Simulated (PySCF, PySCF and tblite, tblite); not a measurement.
# C₆H₁₂: a scan of pseudorotation

How do energy and shieldings of C₆H₁₂ (`CC1CCCC1`) change along pseudorotation?

Computed with tblite 0.8.0 (tight binding) and PySCF 2.14.0 (DFT, with response routines of our own); each step states its level. Atoms count from 0 throughout.

### 1 The starting structure

18 atoms, charge 0, multiplicity 1; geometry from: force field or distance geometry start.

Bonds of the start (Å): C0–C1 1.53, C0–H6 1.10, C0–H7 1.10, C0–H8 1.09, C1–C2 1.51, C1–C5 1.53, C1–H9 1.11, C2–C3 1.53, C2–H10 1.10, C2–H11 1.09, C3–C4 1.54, C3–H12 1.08, C3–H13 1.10, C4–C5 1.52, C4–H14 1.10, C4–H15 1.10, C5–H16 1.10, C5–H17 1.10.

### 2 GFN2-xTB relaxation, start minimum

What the job is given:

```
{"job": {"xc": "GFN2-xTB", "basis": "xTB", "kind": "relax"}, "charge": 0, "multiplicity": 1}
C      2.143600     0.221600     0.079200
C      0.719400    -0.333200     0.062900
C     -0.038900    -0.010600    -1.197100
C     -1.506900    -0.236900    -0.829000
C     -1.583500    -0.075200     0.705200
C     -0.171500     0.257900     1.155200
H      2.135900     1.315900    -0.046200
H      2.643900    -0.003500     1.028700
H      2.730900    -0.209500    -0.733600
H      0.765900    -1.428700     0.202000
H      0.090900     1.042000    -1.483800
H      0.256700    -0.629200    -2.046800
H     -2.177100     0.451400    -1.332700
H     -1.807200    -1.261600    -1.097400
H     -2.292000     0.720700     0.986600
H     -1.927200    -1.005900     1.171300
H     -0.040200     1.350300     1.215300
H      0.048600    -0.159100     2.148400
```

Command:

```
$ OMP_NUM_THREADS=1 python ens_run.py task.json out
```

This one command runs the whole study; its stages follow in the order run.

The program printed:

```text
step      E/eV     max force
  0    -516.47334    0.882
  1    -516.50150    0.211
  2    -516.50476    0.124
  3    -516.50657    0.077
  4    -516.50734    0.053
  5    -516.50796    0.047
  6    -516.50822    0.059
  7    -516.50846    0.051
  8    -516.50860    0.029
  9    -516.50869    0.019
 10    -516.50875    0.022
 11    -516.50881    0.023
 12    -516.50888    0.021
 13    -516.50894    0.018
 14    -516.50898    0.015
 15    -516.50902    0.014
 16    -516.50904    0.012
 17    -516.50906    0.008
 18    -516.50907    0.008
 19    -516.50908    0.007
 20    -516.50909    0.006
 21    -516.50909    0.004
 22    -516.50909    0.004
 23    -516.50910    0.004
 24    -516.50910    0.005
 25    -516.50910    0.006
 26    -516.50911    0.003
 27    -516.50911    0.004
 28    -516.50911    0.005
 29    -516.50912    0.008
 30    -516.50912    0.008
 31    -516.50913    0.007
 32    -516.50913    0.005
 33    -516.50914    0.006
 34    -516.50914    0.006
 35    -516.50915    0.006
 36    -516.50915    0.005
 37    -516.50916    0.004
 38    -516.50916    0.003
 39    -516.42780    0.962
 40    -516.47952    0.475
 41    -516.49765    0.322
 42    -516.50284    0.170
 43    -516.50454    0.076
 44    -516.50549    0.063
 45    -516.50615    0.059
 46    -516.50664    0.048
 47    -516.50691    0.033
 48    -516.50704    0.024
 49    -516.50712    0.027
 50    -516.50719    0.025
 51    -516.50728    0.024
 52    -516.50739    0.035
 53    -516.50754    0.037
 54    -516.50775    0.035
 55    -516.50801    0.038
 56    -516.50828    0.037
 57    -516.50848    0.029
 58    -516.50861    0.025
 59    -516.50871    0.026
 60    -516.50881    0.027
 61    -516.50892    0.028
 62    -516.50901    0.024
 63    -516.50907    0.027
 64    -516.50912    0.024
 65    -516.50919    0.022
 66    -516.50925    0.019
 67    -516.50930    0.015
 68    -516.50933    0.015
 69    -516.50936    0.014
 70    -516.50937    0.012
 71    -516.50938    0.007
 72    -516.50939    0.005
 73    -516.50939    0.006
 74    -516.50940    0.008
 75    -516.50940    0.005
 76    -516.50941    0.005
 77    -516.50941    0.003
 78    -516.50941    0.004
 79    -516.50941    0.004
 80    -516.50941    0.002
```

The energy fell by 0.036 eV, and the atoms moved 0.15 Å (root mean square).

### 3 Relaxed scan, pseudorotation

What the job is given:

```
{"job": {"xc": "GFN2-xTB", "basis": "xTB", "coordinate": [["phase", [1, 2, 3, 4, 5], 1]], "kind": "drive"}, "charge": 0, "multiplicity": 1}
C      2.138506     0.242782     0.075012
C      0.732638    -0.337978     0.055157
C     -0.065966     0.022308    -1.197666
C     -1.502047    -0.324929    -0.811615
C     -1.605504     0.017744     0.685069
C     -0.160340     0.190618     1.183344
H      2.104422     1.327393    -0.008476
H      2.644903    -0.014594     1.002919
H      2.723632    -0.146874    -0.755288
H      0.795981    -1.428819     0.129167
H      0.025457     1.092759    -1.391240
H      0.270931    -0.517807    -2.081688
H     -2.232871     0.218816    -1.408885
H     -1.672296    -1.391815    -0.963981
H     -2.174883     0.934657     0.835835
H     -2.116838    -0.777475     1.227026
H      0.057870     1.247453     1.345689
H      0.015836    -0.333606     2.121822
```

The program printed:

```text
point  coordinate     E/eV
  0    126.000     -516.50974
  1    144.000     -516.51061
  2    162.000     -516.51144
  3    180.000     -516.51100
  4    197.900     -516.50585
  5    215.900     -516.49492
  6    234.000     -516.48749
  7    252.000     -516.48918
  8    270.000     -516.49194
  9    288.000     -516.48900
 10    306.000     -516.48727
 11    324.100     -516.49467
 12    342.100     -516.50558
 13    360.000     -516.51104
 14    378.000     -516.51141
 15    396.000     -516.51060
 16    414.000     -516.50980
 17    432.000     -516.50934
 18    450.000     -516.50858
 19    468.000     -516.50891
```

The highest point is number 10, 0.5 kcal/mol above the first.

### 4 Shieldings, coordinate held at 0: CAM-B3LYP/pcSseg-1

What the job is given:

```
{"job": {"kind": "nmr", "xc": "CAM-B3LYP", "basis": "pcSseg-1", "every": 2, "pop": false}, "charge": 0, "multiplicity": 1}
C      1.950639     0.557750    -0.117271
C      0.796608    -0.422864     0.064029
C     -0.138195    -0.453015    -1.163271
C     -1.428180     0.228591    -0.710176
C     -1.537920    -0.184773     0.753048
C     -0.102829    -0.034829     1.255501
H      1.572332     1.557491    -0.320392
H      2.561986     0.597738     0.782164
H      2.584760     0.254776    -0.948352
H      1.218591    -1.418536     0.226459
H      0.308110     0.046395    -2.022131
H     -0.351474    -1.484433    -1.447687
H     -1.324746     1.313002    -0.777111
H     -2.290348    -0.072396    -1.303904
H     -2.241704     0.428149     1.314839
H     -1.856537    -1.226557     0.822175
H      0.080224     1.006376     1.526274
H      0.094459    -0.648228     2.133606
```

The program printed:

```text
coarse grid: 13960 points
cycle   1  E = -235.6101393953  dE =  7.950e-01  |g| = 3.230e-01  |ddm| = 3.554e+00
cycle   2  E = -235.6205374542  dE = -1.040e-02  |g| = 2.768e-01  |ddm| = 4.847e-01
cycle   3  E = -235.6395954893  dE = -1.906e-02  |g| = 3.225e-02  |ddm| = 2.492e-01
cycle   4  E = -235.6398231812  dE = -2.277e-04  |g| = 1.273e-02  |ddm| = 3.656e-02
cycle   5  E = -235.6398583373  dE = -3.516e-05  |g| = 2.836e-03  |ddm| = 1.186e-02
cycle   6  E = -235.6398602246  dE = -1.887e-06  |g| = 2.802e-04  |ddm| = 2.402e-03
final grid: 131712 points
cycle   7  E = -235.6931842900  dE = -3.715e-05  |g| = 4.425e-03  |ddm| = 1.734e-02
cycle   8  E = -235.6931848082  dE = -5.182e-07  |g| = 4.280e-03  |ddm| = 7.309e-03
cycle   9  E = -235.6931893120  dE = -4.504e-06  |g| = 2.174e-04  |ddm| = 3.507e-03
cycle  10  E = -235.6931893202  dE = -8.207e-09  |g| = 1.361e-04  |ddm| = 3.442e-04
cycle  11  E = -235.6931893243  dE = -4.176e-09  |g| = 1.940e-05  |ddm| = 1.097e-04
cycle  12  E = -235.6931893244  dE = -9.584e-11  |g| = 2.623e-06  |ddm| = 2.322e-05
converged SCF energy = -235.6931893244

GIAO shielding tensors (ppm)
atom      isotropic    diamagn.    paramagn.     s11        s22        s33       span
  0 C      158.863     245.209     -86.346    141.513    153.152    181.923     40.410
  1 C      150.798     246.248     -95.450    124.565    163.178    164.651     40.086
  2 C      147.674     247.035     -99.361    118.383    156.172    168.467     50.084
  3 C      155.503     246.845     -91.342    131.784    162.565    172.161     40.376
  4 C      152.447     247.378     -94.931    126.677    161.658    169.007     42.330
  5 C      146.291     246.925    -100.633    119.625    150.081    169.167     49.542
  6 H       31.035      30.724       0.311     27.253     29.970     35.882      8.630
  7 H       30.686      29.355       1.331     26.024     28.432     37.603     11.579
  8 H       30.588      29.412       1.176     25.980     27.966     37.817     11.837
  9 H       29.751      32.097      -2.346     26.322     27.057     35.874      9.553
 10 H       30.509      31.444      -0.935     26.087     29.251     36.188     10.100
 11 H       30.005      31.319      -1.314     25.134     28.156     36.726     11.592
 12 H       30.380      31.158      -0.778     26.381     28.182     36.578     10.198
 13 H       30.135      29.653       0.483     25.420     27.347     37.639     12.219
 14 H       30.015      29.703       0.312     25.440     27.207     37.399     11.959
 15 H       30.419      30.807      -0.388     25.918     28.022     37.316     11.398
 16 H       30.848      31.853      -1.005     25.985     30.399     36.158     10.173
 17 H       29.743      30.689      -0.946     25.410     27.847     35.971     10.561
```

It took 15 s on 1 thread of AMD EPYC 9R45, shared host; peak memory 0.79 GiB.

In short: HOMO -10.14 eV, LUMO 2.24 eV; dipole 0.09 D.

Orbitals, density, ELF and potential are computed afterwards from the orbital file.

Frontier orbitals at CAM-B3LYP/pcSseg-1, with the share of their density that lies nearest to each atom:

```csv
orbital,energy (eV),lies on
HOMO,-10.14,"H9, H11 about 16 % each; C1 14 %; C0, C2, C5 about 7 % each"
LUMO,2.24,4 H atoms about 11 % each; H13 9 %
```

ELF in a plane through or near 8 of the atoms.

Ten even steps from ' ' (0.00) to '@' (1.00):
```
                                                        
                                                        
                                                        
                                                        
                          ......                        
          ..++==..      --====--..  ..==++--            
        ==%%@@@@%%..  ..++##**==--::++%%@@%%::          
        %%@@@@@@@@++  ..++----++%%**##@@@@%%--          
        ++@@@@@@@@**----++**==####..--####++..          
        ..--####::::%%**++++--::****==++--..            
        --**%%##::::##**====::--**##%%==..              
      ..%%@@@@@@@@++::..==++++%%----==####==            
      ..%%@@@@@@%%::  ..++++++%%##==@@@@@@@@++          
        ::**@@##--  --@@@@@@%%==--==@@@@@@@@##..        
            ..      ##@@@@@@@@::  ..##@@@@@@--          
                    **@@@@@@##..      ::::              
                    ..==**==::                          
                                                        
                                                        
                                                        
```
The map spans 10.5 Å across and 9.4 Å up, centred on the molecule. Atoms in the plane (x, y in Å): C0 (-2.0, 0.0), C3 (1.3, -0.8), C4 (1.6, 0.7), C5 (0.2, 1.2), H7 (-2.6, 0.9), H8 (-2.7, -0.8), H10 (-0.4, -2.0), H13 (2.2, -1.4).

On the surface of density 0.002 e/bohr³ the electrostatic potential runs from -0.10 to 0.41 V.

### 5 Shieldings, coordinate held at 72: CAM-B3LYP/pcSseg-1

What the job is given:

```
{"job": {"kind": "nmr", "xc": "CAM-B3LYP", "basis": "pcSseg-1", "every": 2, "pop": false}, "charge": 0, "multiplicity": 1}
C      2.137158     0.211132    -0.058713
C      0.723884    -0.344603     0.030150
C     -0.137409    -0.015968    -1.193698
C     -1.594223    -0.109186    -0.710710
C     -1.531071    -0.155920     0.826630
C     -0.098221     0.239822     1.178770
H      2.114762     1.293587    -0.170127
H      2.699379    -0.029724     0.841041
H      2.659717    -0.211874    -0.914066
H      0.773710    -1.431774     0.151915
H      0.085318     1.000083    -1.523309
H      0.062800    -0.688805    -2.026386
H     -2.168496     0.751075    -1.053613
H     -2.079515    -1.003379    -1.101098
H     -2.265414     0.503236     1.288035
H     -1.725297    -1.170531     1.177306
H      0.004840     1.326497     1.182239
H      0.210904    -0.138295     2.152498
```

The program printed:

```text
coarse grid: 13960 points
cycle   1  E = -235.6115639973  dE =  7.925e-01  |g| = 3.212e-01  |ddm| = 3.572e+00
cycle   2  E = -235.6224251754  dE = -1.086e-02  |g| = 2.707e-01  |ddm| = 4.904e-01
cycle   3  E = -235.6407521720  dE = -1.833e-02  |g| = 3.203e-02  |ddm| = 2.473e-01
cycle   4  E = -235.6409738806  dE = -2.217e-04  |g| = 1.344e-02  |ddm| = 3.732e-02
cycle   5  E = -235.6410134955  dE = -3.961e-05  |g| = 2.632e-03  |ddm| = 1.204e-02
cycle   6  E = -235.6410151306  dE = -1.635e-06  |g| = 2.427e-04  |ddm| = 2.278e-03
final grid: 131712 points
cycle   7  E = -235.6941603004  dE = -3.886e-05  |g| = 4.471e-03  |ddm| = 1.930e-02
cycle   8  E = -235.6941610162  dE = -7.158e-07  |g| = 4.238e-03  |ddm| = 7.429e-03
cycle   9  E = -235.6941654586  dE = -4.442e-06  |g| = 2.378e-04  |ddm| = 3.535e-03
cycle  10  E = -235.6941654685  dE = -9.839e-09  |g| = 1.487e-04  |ddm| = 3.612e-04
cycle  11  E = -235.6941654735  dE = -4.992e-09  |g| = 1.804e-05  |ddm| = 1.175e-04
cycle  12  E = -235.6941654736  dE = -8.487e-11  |g| = 2.472e-06  |ddm| = 2.200e-05
converged SCF energy = -235.6941654736

GIAO shielding tensors (ppm)
atom      isotropic    diamagn.    paramagn.     s11        s22        s33       span
  0 C      163.148     243.890     -80.742    144.879    158.702    185.864     40.985
  1 C      144.486     246.709    -102.223    122.774    150.664    160.019     37.245
  2 C      147.577     247.430     -99.853    117.775    150.783    174.172     56.397
  3 C      159.179     246.608     -87.429    127.491    173.980    176.066     48.574
  4 C      156.305     246.767     -90.463    127.594    167.739    173.580     45.986
  5 C      144.912     247.530    -102.618    119.477    146.920    168.338     48.861
  6 H       31.176      30.075       1.102     27.498     29.377     36.655      9.157
  7 H       30.436      29.008       1.428     25.792     28.024     37.494     11.702
  8 H       30.446      28.988       1.458     25.788     28.063     37.486     11.698
  9 H       30.163      32.760      -2.597     26.725     28.436     35.327      8.602
 10 H       30.750      32.099      -1.349     25.824     30.385     36.040     10.216
 11 H       29.947      31.133      -1.186     25.406     28.330     36.106     10.700
 12 H       30.029      29.991       0.037     24.969     28.074     37.043     12.074
 13 H       30.018      29.967       0.050     24.853     28.091     37.109     12.256
 14 H       29.998      29.634       0.364     25.270     27.605     37.121     11.851
 15 H       30.154      30.597      -0.442     25.169     28.218     37.076     11.908
 16 H       30.861      32.179      -1.318     26.539     30.030     36.015      9.476
 17 H       30.073      31.191      -1.118     25.669     28.192     36.358     10.689
```

It took 11 s on 1 thread of AMD EPYC 9R45, shared host; peak memory 0.86 GiB.

In short: HOMO -10.17 eV, LUMO 2.22 eV; dipole 0.09 D.

### 6 Shieldings, coordinate held at 144: CAM-B3LYP/pcSseg-1

What the job is given:

```
{"job": {"kind": "nmr", "xc": "CAM-B3LYP", "basis": "pcSseg-1", "every": 2, "pop": false}, "charge": 0, "multiplicity": 1}
C      2.089093     0.373215     0.059450
C      0.757509    -0.364437     0.034473
C     -0.079869    -0.050043    -1.209682
C     -1.501381    -0.385994    -0.774571
C     -1.571005     0.189681     0.639958
C     -0.159208     0.001070     1.220205
H      1.929171     1.449292     0.031106
H      2.643525     0.130473     0.963568
H      2.694310     0.093140    -0.800383
H      0.956203    -1.440835     0.054482
H     -0.007789     1.013729    -1.444293
H      0.243176    -0.618307    -2.081212
H     -2.258306     0.037701    -1.433969
H     -1.633082    -1.469211    -0.749028
H     -1.814555     1.251530     0.586414
H     -2.333333    -0.298423     1.245809
H      0.185447     0.916949     1.700269
H     -0.146519    -0.787348     1.972135
```

The program printed:

```text
coarse grid: 13960 points
cycle   1  E = -235.6104970134  dE =  7.926e-01  |g| = 3.220e-01  |ddm| = 3.566e+00
cycle   2  E = -235.6212616381  dE = -1.076e-02  |g| = 2.726e-01  |ddm| = 4.889e-01
cycle   3  E = -235.6398161902  dE = -1.855e-02  |g| = 3.198e-02  |ddm| = 2.466e-01
cycle   4  E = -235.6400377308  dE = -2.215e-04  |g| = 1.327e-02  |ddm| = 3.661e-02
cycle   5  E = -235.6400762412  dE = -3.851e-05  |g| = 2.694e-03  |ddm| = 1.201e-02
cycle   6  E = -235.6400779512  dE = -1.710e-06  |g| = 2.568e-04  |ddm| = 2.324e-03
final grid: 131712 points
cycle   7  E = -235.6937512733  dE = -3.858e-05  |g| = 4.479e-03  |ddm| = 1.871e-02
cycle   8  E = -235.6937519722  dE = -6.989e-07  |g| = 4.260e-03  |ddm| = 7.237e-03
cycle   9  E = -235.6937564460  dE = -4.474e-06  |g| = 2.316e-04  |ddm| = 3.505e-03
cycle  10  E = -235.6937564552  dE = -9.199e-09  |g| = 1.488e-04  |ddm| = 3.380e-04
cycle  11  E = -235.6937564602  dE = -5.055e-09  |g| = 1.784e-05  |ddm| = 1.240e-04
cycle  12  E = -235.6937564603  dE = -8.390e-11  |g| = 2.691e-06  |ddm| = 2.262e-05
converged SCF energy = -235.6937564603

GIAO shielding tensors (ppm)
atom      isotropic    diamagn.    paramagn.     s11        s22        s33       span
  0 C      161.236     244.233     -82.998    145.186    155.003    183.519     38.333
  1 C      146.658     246.567     -99.909    122.223    154.763    162.987     40.764
  2 C      144.240     247.183    -102.943    119.848    148.720    164.153     44.305
  3 C      153.214     247.298     -94.083    127.866    162.706    169.071     41.205
  4 C      156.277     246.873     -90.595    127.666    167.187    173.979     46.314
  5 C      150.441     247.171     -96.731    117.195    157.232    176.896     59.701
  6 H       31.129      30.279       0.850     27.490     29.533     36.365      8.875
  7 H       30.430      29.050       1.380     25.863     28.006     37.421     11.558
  8 H       30.494      29.057       1.437     25.794     28.147     37.541     11.747
  9 H       29.935      32.524      -2.589     26.674     27.629     35.503      8.829
 10 H       30.868      32.126      -1.258     26.567     30.049     35.989      9.422
 11 H       29.976      31.046      -1.070     25.681     28.025     36.221     10.540
 12 H       30.056      29.698       0.358     25.450     27.274     37.445     11.994
 13 H       30.346      30.911      -0.565     26.010     28.007     37.021     11.011
 14 H       30.189      30.707      -0.519     25.326     28.338     36.901     11.575
 15 H       30.012      29.587       0.425     25.130     27.678     37.228     12.099
 16 H       30.647      31.743      -1.096     25.789     30.116     36.036     10.246
 17 H       29.856      31.124      -1.268     25.074     28.291     36.204     11.130
```

Wall time 11 s (1 thread of AMD EPYC 9R45, shared host); peak memory 0.85 GiB.

This run: HOMO -10.11 eV, LUMO 2.23 eV; dipole 0.09 D.

### 7 Shieldings, coordinate held at 215.9: CAM-B3LYP/pcSseg-1

What the job is given:

```
{"job": {"kind": "nmr", "xc": "CAM-B3LYP", "basis": "pcSseg-1", "every": 2, "pop": false}, "charge": 0, "multiplicity": 1}
C      1.775869     0.759430     0.048379
C      0.851772    -0.455285     0.047837
C     -0.041789    -0.490911    -1.209457
C     -1.470655    -0.153127    -0.750361
C     -1.321677     0.376587     0.675200
C     -0.136437    -0.412737     1.219754
H      1.201377     1.681297     0.006087
H      2.385258     0.774532     0.949793
H      2.442516     0.730412    -0.811160
H      1.473672    -1.353034     0.106343
H      0.312528     0.236819    -1.939505
H     -0.012151    -1.472089    -1.682521
H     -1.951621     0.569646    -1.407931
H     -2.084039    -1.055340    -0.742851
H     -1.086231     1.441438     0.659406
H     -2.225141     0.236543     1.267266
H      0.298093     0.041554     2.109298
H     -0.456946    -1.424927     1.472224
```

The program printed:

```text
coarse grid: 13960 points
cycle   1  E = -235.6088218988  dE =  7.955e-01  |g| = 3.235e-01  |ddm| = 3.554e+00
cycle   2  E = -235.6187839937  dE = -9.962e-03  |g| = 2.803e-01  |ddm| = 4.874e-01
cycle   3  E = -235.6382709397  dE = -1.949e-02  |g| = 3.291e-02  |ddm| = 2.529e-01
cycle   4  E = -235.6385106548  dE = -2.397e-04  |g| = 1.207e-02  |ddm| = 3.717e-02
cycle   5  E = -235.6385418338  dE = -3.118e-05  |g| = 2.958e-03  |ddm| = 1.155e-02
cycle   6  E = -235.6385438748  dE = -2.041e-06  |g| = 2.894e-04  |ddm| = 2.466e-03
final grid: 131712 points
cycle   7  E = -235.6925630479  dE = -3.907e-05  |g| = 4.448e-03  |ddm| = 1.775e-02
cycle   8  E = -235.6925635058  dE = -4.578e-07  |g| = 4.332e-03  |ddm| = 7.288e-03
cycle   9  E = -235.6925681083  dE = -4.603e-06  |g| = 2.295e-04  |ddm| = 3.559e-03
cycle  10  E = -235.6925681187  dE = -1.043e-08  |g| = 1.261e-04  |ddm| = 3.747e-04
cycle  11  E = -235.6925681223  dE = -3.541e-09  |g| = 2.464e-05  |ddm| = 1.052e-04
cycle  12  E = -235.6925681224  dE = -1.488e-10  |g| = 3.257e-06  |ddm| = 2.565e-05
converged SCF energy = -235.6925681224

GIAO shielding tensors (ppm)
atom      isotropic    diamagn.    paramagn.     s11        s22        s33       span
  0 C      159.501     246.113     -86.612    132.416    160.889    185.198     52.782
  1 C      149.358     245.882     -96.524    124.480    161.000    162.595     38.115
  2 C      150.650     246.845     -96.195    122.361    153.391    176.199     53.838
  3 C      156.553     246.388     -89.835    127.273    168.226    174.161     46.888
  4 C      157.169     246.673     -89.504    131.016    167.197    173.293     42.276
  5 C      147.046     246.916     -99.870    121.987    155.316    163.835     41.848
  6 H       30.867      31.029      -0.162     26.585     30.490     35.526      8.941
  7 H       30.862      29.777       1.085     26.084     28.186     38.318     12.234
  8 H       30.832      29.740       1.092     26.308     28.513     37.676     11.368
  9 H       29.676      31.846      -2.170     25.858     27.059     36.111     10.253
 10 H       30.621      31.445      -0.824     25.726     29.851     36.286     10.560
 11 H       29.784      30.748      -0.964     24.741     28.083     36.529     11.789
 12 H       29.947      29.696       0.251     25.346     27.464     37.030     11.684
 13 H       30.268      30.237       0.032     24.830     28.334     37.639     12.809
 14 H       30.236      31.172      -0.936     26.297     28.101     36.310     10.013
 15 H       30.174      29.708       0.466     25.440     27.399     37.682     12.243
 16 H       30.421      31.284      -0.864     26.195     28.345     36.721     10.526
 17 H       30.227      31.385      -1.158     25.544     27.954     37.183     11.639
```

Run time: 12 s. Hardware: 1 thread of AMD EPYC 9R45, shared host; peak memory 0.85 GiB.

Key values: HOMO -10.18 eV, LUMO 2.19 eV; dipole 0.08 D.

(Continued in part 2 of 4.)
